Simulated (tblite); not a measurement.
A structure optimised at GFN2-xTB (Å):
```
atom  x, y, z in Å
C1    -1.2967   -1.3774   -0.1154
C2    -0.4208   -0.3145   -0.2928
C3    -0.9117    1.0655   -0.6082
N4     0.9389   -0.4869   -0.1917
C5     1.9775    0.3971   -0.3256
O6     3.1928    0.0441   -0.1933
H7    -0.9384   -2.3669    0.1147
H8    -2.3604   -1.2393   -0.1916
H9    -0.5998    1.7863    0.1567
H10   -0.5164    1.4218   -1.5667
H11   -1.9993    1.0693   -0.6616
H12    1.2392   -1.4294    0.0199
H13    1.6907    1.4309   -0.5551
```

Charge -1 and doublet state.

Q: Read off the bonds between heavy atoms and their formal orders.

A: C1–C2 1.39 Å (double); C2–C3 1.50 Å (single); C2–N4 1.37 Å (single); N4–C5 1.37 Å (single); C5–O6 1.27 Å (single). Bonds to hydrogen (Å): C1–H7 1.08; C1–H8 1.08; C3–H9 1.10; C3–H10 1.10; C3–H11 1.09; N4–H12 1.01; C5–H13 1.10. The orders are those of one drawing; other resonance forms can be drawn.

Q: Give the structure as a SMILES string.

A: `C=C(C)N[CH][O-]`, [C4H7NO]-.

Q: Name the point group.

A: Cs (every atom within 0.08 Å of its image).

Q: Describe the place of each heavy atom.

A: C1: carbon bonded to C and 2 H; C2: carbon bonded to 2 C and N; C3: carbon bonded to C and 3 H; N4: nitrogen bonded to 2 C and H; C5: carbon bonded to N, O and H; O6: oxygen bonded to C.

Q: What is the arrangement about C2?

A: It has 3 neighbours (C1, C3, N4) and is planar (angles 121.7°, 121.2° and 117.1°, sum 360.0°, 0.00 Å off the plane of its three neighbours).

Q: What is the arrangement about N4?

A: It has 3 neighbours (C2, C5, H12) and is planar (angles 131.4°, 115.2° and 113.4°, sum 360.0°, 0.00 Å off the plane of its three neighbours).

The numbers are calculated, not measured.

Run time: the GFN2-xTB geometry optimisation behind this (13 atoms in its input) took 0.15 s (wall time) on one thread of AMD EPYC 7B13, with a peak memory of 0.18 GiB. The host was shared with other jobs, which can slow a run.
